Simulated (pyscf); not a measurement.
Routes from H₂B–Cl + CH₄

Candidate steps break at most three bonds and form at most three; a saddle is listed under the species that its descent reaches. Each was searched with GFN2-xTB (tblite) first. Optimised with ωB97X-D3(BJ)/def2-SVP in PySCF. MP2 and CC: frozen core, UHF for open shells. ΔMP2 is the change of the MP2 total energy from the triple- to the quadruple-zeta basis. Energies: CCSD(T)/def2-TZVPP + ΔMP2(QZVPP), kcal/mol, from the separated reactants, singlet surface; ΔG‡ with ideal gas, 1 atm, RRHO with modes under 100 cm⁻¹ raised to 100, one conformer, R ln 2 for chiral ones without a mode under 150 cm⁻¹.

```tsv
products	type	ΔE‡	ΔE	ΔG‡ 298 K	ΔG‡ 900 K	ν‡ (cm⁻¹)
H₂B–CH₃ + HCl	four-centre exchange	39.4	+23.4	47.4	66.3	1007i
BH₃ + H₃C–Cl	concerted two-bond exchange	88.8	+42.2	97.2	115.1	933i
```

Row 2: On the product side the descent ends in an adduct with a B–Cl contact, 9.4 kcal/mol under the separated species and 55.4 kcal/mol under the saddle at ωB97X-D3(BJ)/def2-TZVP. 

Under all of these lies the exit to H₃C–BH–Cl + H₂ (barrier +28.8 kcal/mol at ωB97M-D3(BJ)). Plain bond fissions and candidates not yet searched are not listed, and one of them may be faster. Each barrier is that of the saddle found; lower ones may exist. The CCSD(T) − MP2 part came from the unnamed code, without density fitting, on the same reference.
